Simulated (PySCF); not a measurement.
# CH3 (methyl radical): UMP2/6-311G(2df,2pd) (density fitting with cc-pvdz-jkfit)

What is the electrostatic solvation energy at fixed shape (ddCOSMO, water) of CH3 (methyl radical) at UMP2/6-311G(2df,2pd) (density fitting with cc-pvdz-jkfit)? The job is set up through a Python script.

The calculation is run with PySCF 2.14.0.

3 further runs of the same task are left out: 1 that didn't finish, 2 set aside as unsound or not needed.

### Step 1. The molecule

The species is CH3 (4 atoms), meant as a doublet with charge 0. As SMILES, `[CH3]`. Geometry: relaxed at PBE0-D4/def2-TZVP.

Bond lengths: C1–H2 1.080 Å, C1–H3 1.080 Å, C1–H4 1.080 Å. Angles: H2–C1–H3 120.0°, H2–C1–H4 120.0°, H3–C1–H4 120.0°.

### Step 2. The energy at UMP2/6-311G(2df,2pd) (density fitting with cc-pvdz-jkfit)

The input, input.py:

```python
from pyscf import gto, scf, mp

system = gto.M(
    atom='C -0.000000 -0.000000 0.000000; H 0.091200 0.901900 0.587200; H -0.883200 -0.167600 -0.598700; H 0.792000 -0.734300 0.011400',
    max_memory=1860,
    spin=1,
    basis='6-311g(2df,2pd)',
    verbose=4,
)

myscf = scf.UHF(system)
myscf = myscf.density_fit(auxbasis='cc-pvdz-jkfit')
myscf.kernel()
if not myscf.converged:
    myscf = myscf.newton().run(myscf.mo_coeff, myscf.mo_occ)

pt = mp.MP2(myscf, frozen=1).run()
energy = pt.e_tot
print(f'total energy: {energy:.8f} hartree')
myscf.analyze()
```

Run with:

```console
OMP_NUM_THREADS=1 python input.py
```

The log of the run:

```text
PySCF version 2.14.0

[INPUT] num. atoms = 4
[INPUT] num. electrons = 9
[INPUT] charge = 0
[INPUT] spin (= nelec alpha-beta = 2S) = 1
[INPUT] symmetry False subgroup None
[INPUT] Mole.unit = angstrom
[INPUT] Symbol           X                Y                Z      unit          X                Y                Z       unit  Magmom
[INPUT]  1 C      0.000000000000   0.000000000000   0.000000000000 AA    0.000000000000   0.000000000000   0.000000000000 Bohr   0.0
[INPUT]  2 H      0.091200000000   0.901900000000   0.587200000000 AA    0.172343022560   1.704343991745   1.109647180345 Bohr   0.0
[INPUT]  3 H     -0.883200000000  -0.167600000000  -0.598700000000 AA   -1.669006113216  -0.316718098477  -1.131379030777 Bohr   0.0
[INPUT]  4 H      0.792000000000  -0.734300000000   0.011400000000 AA    1.496663090656  -1.387625893268   0.021542877820 Bohr   0.0

nuclear repulsion = 9.66758538296909
number of shells = 28
number of NR pGTOs = 91
number of NR cGTOs = 72
basis = 6-311g(2df,2pd)
ecp = {}

[... 58 lines left out ...]
converged SCF energy = -39.5760880168893  <S^2> = 0.7620102  2S+1 = 2.0119744
[... 8 lines left out ...]
total energy: -39.73399794 hartree
[... 1 line left out ...]
Total Energy =                         -39.576088016889315
Nuclear Repulsion Energy =               9.667585382969092
One-electron Energy =                  -71.580932000546113
Two-electron Energy =                   22.337258600687704
Two-electron Coulomb Energy =           28.567400598412391
DFT Exchange-Correlation Energy =       -6.230141997724687
[... 3 lines left out ...]
MO #1   energy= -11.2306627531181  | -11.2069889208175  occ= 1 | 1
MO #2   energy= -0.945560642340585 | -0.853697119922742 occ= 1 | 1
MO #3   energy= -0.578250565520137 | -0.564002680893736 occ= 1 | 1
[... 1 line left out ...]
MO #72  energy= 26.2667488854638   | 26.2816499955256   occ= 0 | 0
[... 55 lines left out ...]
spin_pop of  2 H 3px      -0.00004
spin_pop of  2 H 3py      -0.00000
spin_pop of  2 H 3pz      -0.00002
spin_pop of  2 H 3dxy      0.00001
spin_pop of  2 H 3dyz     -0.00000
spin_pop of  2 H 3dz^2     0.00003
spin_pop of  2 H 3dxz     -0.00001
spin_pop of  2 H 3dx2-y2    0.00000
spin_pop of  3 H 1s       -0.05170
spin_pop of  3 H 2s       -0.00051
spin_pop of  3 H 3s        0.00019
spin_pop of  3 H 2px       0.00016
spin_pop of  3 H 2py       0.00018
spin_pop of  3 H 2pz       0.00049
spin_pop of  3 H 3px      -0.00003
spin_pop of  3 H 3py      -0.00003
spin_pop of  3 H 3pz      -0.00000
spin_pop of  3 H 3dxy     -0.00001
spin_pop of  3 H 3dyz      0.00001
spin_pop of  3 H 3dz^2    -0.00001
spin_pop of  3 H 3dxz      0.00001
spin_pop of  3 H 3dx2-y2    0.00002
 ** Mulliken Spin Density (per atom)  **
spin density of  0 C =      1.15367
spin density of  1 H =     -0.05122
spin density of  2 H =     -0.05122
spin density of  3 H =     -0.05123
 ** Mulliken pop alpha/beta on meta-lowdin orthogonal AOs **
 ** Mulliken pop       alpha | beta **
pop of  0 C 1s        0.99999 | 0.99999
pop of  0 C 2s        0.58596 | 0.50706
pop of  0 C 3s        0.00080 | 0.00172
[... 69 lines of this table left out ...]
In total             5.00000 | 4.00000
 ** Mulliken atomic charges   ( Nelec_alpha | Nelec_beta ) **
charge of  0C =     -0.33669  (     3.74518      2.59151 )
charge of  1H =      0.11223  (     0.41827      0.46949 )
charge of  2H =      0.11223  (     0.41827      0.46950 )
charge of  3H =      0.11223  (     0.41827      0.46950 )
Dipole moment(X, Y, Z, Debye):  0.00002,  0.00003, -0.00004
```

Run time: 0.9 s. Hardware: 1 thread of Arm Neoverse V1, shared host; peak memory 0.12 GiB.

### Step 3. The energy at UMP2/6-311G(2df,2pd) (density fitting with cc-pvdz-jkfit, ddCOSMO water)

The input, input.py:

```python
# [CH3]
from pyscf import gto, scf, mp, solvent

mol = gto.Mole()
mol.atom = 'C -0.000000 -0.000000 0.000000; H 0.091200 0.901900 0.587200; H -0.883200 -0.167600 -0.598700; H 0.792000 -0.734300 0.011400'
mol.basis = '6-311g(2df,2pd)'
mol.max_memory = 1860
mol.spin = 1
mol.verbose = 4
mol.build()

mf = scf.UHF(mol)
mf = mf.density_fit(auxbasis='cc-pvdz-jkfit')
mf = mf.ddCOSMO()
mf.with_solvent.eps = 78.3553  # water
mf.kernel()
if not mf.converged:
    mf = mf.newton().run(mf.mo_coeff, mf.mo_occ)

pt = mp.MP2(mf, frozen=1).run()
e_final = pt.e_tot
print(f'total energy: {e_final:.8f} hartree')
mf.analyze()
```

Run with:

```console
OMP_NUM_THREADS=1 python input.py
```

The log of the run:

```text
PySCF version 2.14.0

[INPUT] num. atoms = 4
[INPUT] num. electrons = 9
[INPUT] charge = 0
[INPUT] spin (= nelec alpha-beta = 2S) = 1
[INPUT] symmetry False subgroup None
[INPUT] Mole.unit = angstrom
[INPUT] Symbol           X                Y                Z      unit          X                Y                Z       unit  Magmom
[INPUT]  1 C      0.000000000000   0.000000000000   0.000000000000 AA    0.000000000000   0.000000000000   0.000000000000 Bohr   0.0
[INPUT]  2 H      0.091200000000   0.901900000000   0.587200000000 AA    0.172343022560   1.704343991745   1.109647180345 Bohr   0.0
[INPUT]  3 H     -0.883200000000  -0.167600000000  -0.598700000000 AA   -1.669006113216  -0.316718098477  -1.131379030777 Bohr   0.0
[INPUT]  4 H      0.792000000000  -0.734300000000   0.011400000000 AA    1.496663090656  -1.387625893268   0.021542877820 Bohr   0.0

nuclear repulsion = 9.66758538296909
number of shells = 28
number of NR pGTOs = 91
number of NR cGTOs = 72
basis = 6-311g(2df,2pd)
ecp = {}

[... 34 lines left out ...]
Solvent Energy = -2.1818906304979e-05
[... 11 lines left out ...]
Solvent Energy = -0.000724575030770845
[... 11 lines left out ...]
Solvent Energy = -0.000622976574859823
[... 11 lines left out ...]
Solvent Energy = -0.000594262765303221
[... 11 lines left out ...]
Solvent Energy = -0.000595115161767973
[... 11 lines left out ...]
Solvent Energy = -0.000595209579899929
[... 10 lines left out ...]
total energy: -39.73460003 hartree
[... 2 lines left out ...]
Nuclear Repulsion Energy =               9.667585382969092
[... 1 line left out ...]
Two-electron Energy =                   22.344491591257196
[... 1 line left out ...]
DFT Exchange-Correlation Energy =       -6.230347437369460
[... 4 lines left out ...]
MO #2   energy= -0.945033254092699 | -0.853369607659925 occ= 1 | 1
[... 2 lines left out ...]
MO #72  energy= 26.2676744010894   | 26.282456769489    occ= 0 | 0
[... 55 lines left out ...]
spin_pop of  2 H 3px      -0.00004
spin_pop of  2 H 3py      -0.00000
spin_pop of  2 H 3pz      -0.00002
spin_pop of  2 H 3dxy      0.00001
spin_pop of  2 H 3dyz     -0.00000
spin_pop of  2 H 3dz^2     0.00003
spin_pop of  2 H 3dxz     -0.00001
spin_pop of  2 H 3dx2-y2    0.00001
spin_pop of  3 H 1s       -0.05126
spin_pop of  3 H 2s       -0.00054
spin_pop of  3 H 3s        0.00019
spin_pop of  3 H 2px       0.00016
spin_pop of  3 H 2py       0.00017
spin_pop of  3 H 2pz       0.00048
spin_pop of  3 H 3px      -0.00003
spin_pop of  3 H 3py      -0.00003
spin_pop of  3 H 3pz      -0.00000
spin_pop of  3 H 3dxy     -0.00001
spin_pop of  3 H 3dyz      0.00001
spin_pop of  3 H 3dz^2    -0.00001
spin_pop of  3 H 3dxz      0.00002
spin_pop of  3 H 3dx2-y2    0.00002
 ** Mulliken Spin Density (per atom)  **
spin density of  0 C =      1.15249
spin density of  1 H =     -0.05083
spin density of  2 H =     -0.05083
spin density of  3 H =     -0.05083
 ** Mulliken pop alpha/beta on meta-lowdin orthogonal AOs **
 ** Mulliken pop       alpha | beta **
pop of  0 C 1s        0.99999 | 0.99999
pop of  0 C 2s        0.58677 | 0.50838
pop of  0 C 3s        0.00076 | 0.00167
[... 69 lines of this table left out ...]
In total             5.00000 | 4.00000
 ** Mulliken atomic charges   ( Nelec_alpha | Nelec_beta ) **
charge of  0C =     -0.34478  (     3.74863      2.59615 )
charge of  1H =      0.11493  (     0.41712      0.46795 )
charge of  2H =      0.11491  (     0.41713      0.46796 )
charge of  3H =      0.11494  (     0.41712      0.46795 )
Dipole moment(X, Y, Z, Debye):  0.00027, -0.00003, -0.00010
```

It took 3 s on 1 thread of Arm Neoverse V1, shared host; peak memory 0.19 GiB.

### Step 4. Summary of results

At UMP2/6-311G(2df,2pd) (density fitting with cc-pvdz-jkfit), 1 core orbital frozen:

| quantity | value |
| --- | --- |
| gas phase: total energy | -39.73400 Eh |
| gas phase: dipole moment (Hartree–Fock density) | 0.00 D |
| gas phase: HOMO energy (Hartree–Fock orbitals) (highest over α and β) | -10.48 eV |
| gas phase: LUMO energy (Hartree–Fock orbitals) (lowest over α and β) | 3.71 eV |
| gas phase: correlation energy (1 core orbital frozen) | -157.9 mEh |
| gas phase: ⟨S²⟩ of the reference determinant | 0.762 |
| ddCOSMO, water: total energy | -39.73460 Eh |
| ddCOSMO, water: dipole moment (Hartree–Fock density) | 0.00 D |
| ddCOSMO, water: HOMO energy (Hartree–Fock orbitals) (highest over α and β) | -10.49 eV |
| ddCOSMO, water: LUMO energy (Hartree–Fock orbitals) (lowest over α and β) | 3.66 eV |
| ddCOSMO, water: correlation energy (1 core orbital frozen) | -157.9 mEh |
| ddCOSMO, water: solvent term in the energy | -1.6 kJ/mol |
| ddCOSMO, water: ⟨S²⟩ of the reference determinant | 0.762 |
| energy change from gas to solvent at fixed shape | -0.016 eV |

What this shows: The solvent model (ddCOSMO, water) lowers the energy by 0.02 eV (−0.4 kcal/mol) at the same shape. It holds the electrostatic part alone, without cavity or dispersion terms.
